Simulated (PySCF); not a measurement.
**One shape, several levels: triplet C2H3ClO**

Aim: a comparison of 6 runs (UHF/STO-3G, U-wB97M-V/cc-pVDZ, UB2PLYP/cc-pVDZ, UCAM-B3LYP/cc-pVDZ, UM06-2X/cc-pVDZ, USCS-MP2/cc-pVDZ) of triplet C2H3ClO. 

Program for the calculation: PySCF 2.14.0.

3 further runs of the same task are left out: 3 set aside as unsound or not needed.

## 1. The molecule

The species is C2H3ClO (7 atoms), meant as a triplet with charge 0. As SMILES of the parent species, `CC(=O)Cl`. The coordinates come from a PBE0-D4/def2-TZVP relaxation. That shape belongs to the parent species and isn't relaxed for this state.

Bond lengths: C1–C2 1.491 Å, C2–O3 1.179 Å, C2–Cl4 1.794 Å, C1–H5 1.089 Å, C1–H6 1.091 Å, C1–H7 1.091 Å. Angles: C1–C2–O3 127.8°, C1–C2–Cl4 111.8°, O3–C2–Cl4 120.4°, C2–C1–H5 109.4°, C2–C1–H6 109.4°, C2–C1–H7 109.4°, H5–C1–H6 110.6°, H5–C1–H7 110.6°, H6–C1–H7 107.3°.

## 2. The energy at UHF/STO-3G (run 1)

Contents of job.py:

```python
from pyscf import gto, scf

molecule = gto.M(
    atom='''
C    0.144710   0.666770   0.108700
C    0.017280  -0.815930   0.021550
O    0.681540  -1.630880   0.555040
Cl  -1.337090  -1.306820  -1.047030
H    0.973300   0.921250   0.767410
H   -0.788440   1.089970   0.484050
H    0.308710   1.075650  -0.889730
''',
    max_memory=1860,
    basis='sto-3g',
    spin=2,
    verbose=4,
)

myscf = scf.UHF(molecule)
myscf.conv_tol = 1e-10
myscf.kernel()
if not myscf.converged:
    myscf = myscf.newton().run(myscf.mo_coeff, myscf.mo_occ)

e_final = myscf.e_tot
print('E(%s) = %.9f' % ('HF', e_final))
```

Launch:

```console
OMP_NUM_THREADS=1 python job.py
```

The log of the run:

```text
PySCF version 2.14.0

[... 42 lines left out ...]
WARN: HOMO 0.114044495233545 >= LUMO -0.336727380153305
[... 58 lines left out ...]
converged SCF energy = -604.845004669857  <S^2> = 2.0081616  2S+1 = 3.0054361
E(HF) = -604.845004670
```

It took 0.7 s on 1 thread of Arm Neoverse V1, shared host; peak memory 0.1 GiB.

## 3. The energy at U-wB97M-V/cc-pVDZ (run 2)

Contents of calc.py:

```python
from pyscf import gto, dft

mol = gto.Mole()
mol.atom = '''
C      0.144710     0.666770     0.108700
C      0.017280    -0.815930     0.021550
O      0.681540    -1.630880     0.555040
Cl    -1.337090    -1.306820    -1.047030
H      0.973300     0.921250     0.767410
H     -0.788440     1.089970     0.484050
H      0.308710     1.075650    -0.889730
'''
mol.basis = 'cc-pvdz'
mol.verbose = 4
mol.spin = 2
mol.max_memory = 1860
mol.build()

mf = dft.UKS(mol, xc='wb97m-v')
mf.nlcgrids.level = 1
mf.grids.level = 5
mf.conv_tol = 1e-10
mf.kernel()
if not mf.converged:
    mf = mf.newton().run(mf.mo_coeff, mf.mo_occ)

etot = mf.e_tot
print('E = %.10f Eh' % etot)
```

Launch:

```console
OMP_NUM_THREADS=1 python calc.py
```

The log of the run:

```text
PySCF version 2.14.0

[... 66 lines left out ...]
WARN: HOMO -0.0248564885918299 >= LUMO -0.363883063658175
[... 66 lines left out ...]
converged SCF energy = -613.200767221023  <S^2> = 2.0059639  2S+1 = 3.0039733
E = -613.2007672210 Eh
```

It took 2.3 min on 1 thread of Arm Neoverse V1, shared host; peak memory 0.46 GiB.

Runs 3 to 4 aren't shown in full; the table further down has their settings and results.

## 4. The energy at UM06-2X/cc-pVDZ (run 5)

Contents of run.py:

```python
from pyscf import gto, dft

system = gto.Mole()
system.atom = '''
C      0.144710     0.666770     0.108700
C      0.017280    -0.815930     0.021550
O      0.681540    -1.630880     0.555040
Cl    -1.337090    -1.306820    -1.047030
H      0.973300     0.921250     0.767410
H     -0.788440     1.089970     0.484050
H      0.308710     1.075650    -0.889730
'''
system.basis = 'cc-pvdz'
system.spin = 2
system.charge = 0
system.verbose = 3
system.max_memory = 1860
system.build()

calc0 = dft.UKS(system, xc='m06-2x')
calc0.conv_tol = 1e-10
calc0.grids.level = 5
calc0.kernel()
if not calc0.converged:
    calc0 = calc0.newton().run(calc0.mo_coeff, calc0.mo_occ)

e_final = calc0.e_tot
print('E(%s) = %.9f' % ('M06-2X', e_final))
```

Launch:

```console
OMP_NUM_THREADS=1 python run.py
```

The log of the run:

```text
WARN: HOMO -0.0497451302848484 >= LUMO -0.36776407813494

WARN: HOMO -0.170925528679736 >= LUMO -0.184502267437974

WARN: HOMO -0.171359305803858 >= LUMO -0.170806769670072

converged SCF energy = -613.1991201391  <S^2> = 2.0069027  2S+1 = 3.0045983
E(M06-2X) = -613.199120139
```

Wall time 72 s (1 thread of Arm Neoverse V1, shared host); peak memory 0.46 GiB.

## 5. A single-point energy at USCS-MP2/cc-pVDZ (run 6)

Contents of geometry.xyz:

```xyz
7

C      0.144710     0.666770     0.108700
C      0.017280    -0.815930     0.021550
O      0.681540    -1.630880     0.555040
Cl    -1.337090    -1.306820    -1.047030
H      0.973300     0.921250     0.767410
H     -0.788440     1.089970     0.484050
H      0.308710     1.075650    -0.889730
```

Contents of run.py:

```python
from pyscf import gto, scf, mp

molecule = gto.M(
    atom='geometry.xyz',
    spin=2,
    verbose=4,
    basis='cc-pvdz',
    max_memory=1860,
    charge=0,
)

calc0 = scf.UHF(molecule)
calc0.conv_tol = 1e-10
calc0.kernel()
if not calc0.converged:
    calc0 = calc0.newton().run(calc0.mo_coeff, calc0.mo_occ)

pt = mp.MP2(calc0, frozen=8).run()
e_final = calc0.e_tot + 1.2 * pt.e_corr_os + pt.e_corr_ss / 3
print(f'total energy: {e_final:.8f} hartree')
```

Launch:

```console
OMP_NUM_THREADS=1 python run.py
```

The log of the run:

```text
PySCF version 2.14.0

[... 42 lines left out ...]
WARN: HOMO 0.03725610266808 >= LUMO -0.364983087624008
[... 74 lines left out ...]
converged SCF energy = -611.723166394646  <S^2> = 2.0203107  2S+1 = 3.01351
[... 1 line left out ...]
******** <class 'pyscf.mp.ump2.UMP2'> ********
nocc = (np.int64(13), np.int64(11)), nmo = (67, 67)
frozen orbitals 8
E(UMP2) = -612.255980995739  E_corr = -0.532814601093178
E(SCS-UMP2) = -612.242997798393  E_corr = -0.519831403747383
E_corr(same-spin) = -0.137937827958958
E_corr(oppo-spin) = -0.394876773134219
total energy: -612.24299780 hartree
```

Run time: 2.5 s. Hardware: 1 thread of Arm Neoverse V1, shared host; peak memory 0.17 GiB.

## 6. Overview of the runs

```csv
run,level,integration grid,nlc grid,energy (Eh),dipole moment (D) of the reference,HOMO energy (eV),LUMO energy (eV),wall time
1,UHF/STO-3G,–,–,-604.845005,2.01,-6.20,4.22,0.7 s
2,U-wB97M-V/cc-pVDZ,5,1,-613.200767,1.63,-5.76,-3.25,2.3 min
3,UB2PLYP/cc-pVDZ,5,–,-612.984429,1.69,-5.09,-3.35,36 s
4,UCAM-B3LYP/cc-pVDZ,5,–,-613.228962,1.67,-5.03,-4.24,44 s
5,UM06-2X/cc-pVDZ,5,–,-613.199120,1.70,-4.82,-4.40,72 s
6,USCS-MP2/cc-pVDZ,–,–,-612.242998,1.82,-7.58,0.47,2.5 s
```

## 7. Outcome

| quantity | value |
| --- | --- |
| run 6: total energy | -612.24300 Eh |
| run 6: dipole moment (Hartree–Fock density) | 1.82 D |
| run 6: HOMO energy (Hartree–Fock orbitals) (highest over α and β) | -7.58 eV |
| run 6: LUMO energy (Hartree–Fock orbitals) (lowest over α and β) | 0.47 eV |
| run 6: correlation energy (8 core orbitals frozen) | -519.8 mEh |
| run 6: ⟨S²⟩ of the reference determinant | 2.020 |

Over runs 1, 2, 3, 4, 5 the dipole moment (its size) runs from 1.63 D (U-wB97M-V/cc-pVDZ) to 2.01 D (UHF/STO-3G). The two ends differ in method and basis. Totals of different functionals can't be ranked against each other. In run 1 the basis is minimal, so the values are rough. All runs together took 4.9 min, the longest 2.3 min.
